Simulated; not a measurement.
# fcc Ir

The numbers are results of PBE (plane waves, PAW), not measurements.

Settings: plane-wave cutoff 500 eV, 14×10×1 k mesh (along the axes of the cell as run), Fermi–Dirac smearing 0.1 eV, scalar-relativistic PAW data made under PBE.

Cell: relaxed at this level.

- surface energy of the (310) face: 3.05 J/m²
- work function of the (310) face: 5.15 eV

The slab of 20 atoms is relaxed and unreconstructed.

Spin–orbit coupling is not included.

Computed values are for the static lattice.

Cost on a shared machine: roughly 2.4 core-hours.
